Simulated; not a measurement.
Input:

Input:
```yaml
crystal:
  periodic: [false, false, false]
  atoms:
    - {symbol: C, position_ang: [1.27969120, 0.01799503, 0.11674447]}
    - {symbol: C, position_ang: [-0.04641183, 0.35484800, -0.12605693]}
    - {symbol: H, position_ang: [1.56535525, -0.96544945, 0.48118818]}
    - {symbol: H, position_ang: [2.07649718, 0.73303796, -0.05175505]}
    - {symbol: H, position_ang: [-0.18059473, 1.38076163, -0.49050458]}
    - {symbol: C, position_ang: [-1.23602420, -0.35185707, 0.00185736]}
    - {symbol: H, position_ang: [-1.25850655, -1.38060421, 0.35222871]}
    - {symbol: H, position_ang: [-2.18628219, 0.10633833, -0.24642669]}
basis:
  gaussian:
    orbitals: def2-SVP
hamiltonian:
  xc: {name: PBE0}
total_charge: -1
```

Task: What final total energy does it print?

Result: -117.01943 Eh (PBE0/def2-SVP). The basis has 67 functions.
